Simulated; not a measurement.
Job for the program: R-B3LYP/def2-TZVPPD on H2O (SMILES O). Files ending in .json are basis or fitting sets from the Basis Set Exchange.

Input:
```yaml
crystal:
  periodic: [false, false, false]
  atoms:
    - {symbol: O, position_ang: [-0.11369052, 0.04845715, -0.30979126]}
    - {symbol: H, position_ang: [0.66019627, -0.16211307, -0.84043802]}
    - {symbol: H, position_ang: [0.09777243, -0.25650983, 0.58883937]}
basis:
  gaussian:
    orbitals: def2-TZVPPD.json
hamiltonian:
  xc: {name: B3LYP}
scf: {lower_state_search: off}
```

Q: Give the final energy of this run.

A: -76.4693 hartree.
